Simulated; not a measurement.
**How far each method lies from UCCSDT(Q) for P2⁺, quartet**

Geometry: that of the P2, triplet, kept fixed.

| atom | x (Å) | y (Å) | z (Å) |
| --- | --- | --- | --- |
| P | 0.0000 | 0.0000 | 0.0000 |
| P | 0.0000 | 0.0000 | 2.0558 |

Basis cc-pVDZ. Only valence electrons are correlated (noble-gas cores frozen), which leaves 9 electrons in 26 orbitals. Prefix R: restricted or restricted open-shell reference; prefix U: unrestricted. Active spaces: valence = (9e, 8o) chosen from the atoms' valence shells.

Full CI isn't at hand for all of this; UCCSDT(Q) serves as the reference, and is uncertain by about the last step of the cluster series. The frozen core follows each run's orbitals, which can shift R against U totals by a few meV.

For open shells CISD is restricted-active-space CI with the open shells as a complete middle space.

The UHF ⟨S²⟩ is 3.782 and the T1 diagnostic (RCCSD) is 0.0206. The largest doubles amplitude (RCCSD) is 0.065. The T1 diagnostic (UCCSD) is 0.0166.

| level | E − E(UCCSDT(Q)) (mEh) | share of correlation (%) | wall time |
| --- | --- | --- | --- |
| RHF | 193.28 | 0.00 | – |
| UHF | 184.18 | 4.71 | – |
| RMP2 | 42.66 | 77.93 | – |
| UMP2 | 44.25 | 77.11 | – |
| CISD | 19.05 | 90.15 | 9.5 s |
| RCCSD | 7.76 | 95.98 | – |
| UCCSD | 7.53 | 96.11 | – |
| RCCSD(T) | 1.73 | 99.10 | 17 s |
| UCCSD(T) | 1.72 | 99.11 | 14 s |
| BCCD(T) | 1.73 | 99.10 | 14 s |
| RCCSDT | 0.42 | 99.78 | – |
| UCCSDT | 0.39 | 99.80 | – |
| RCCSDT(Q) | 0.02 | 99.99 | 26 s |
| CASSCF (valence space)† | 141.08 | – | – |
| NEVPT2 (valence space)† | 24.46 | – | 5.5 s |
| MRCISD (valence space)† | 3.10 | – | – |
| MRCISD+Q (valence space)† | -8.74 | – | 7.5 s |

A dagger marks rows that describe another state than the reference (another or a broken symmetry, a higher spin or other natural occupations), so the difference isn't the method's error.

The correlation energy at UCCSDT(Q), counted from RHF, is -5.259 eV. That run took 24 s on 1 thread of Intel Xeon, shared host.

Times hold each run's SCF and search for its determinant on a shared host, so for small cases they say little of a method's own cost; they ran on 1 thread of Intel Xeon.
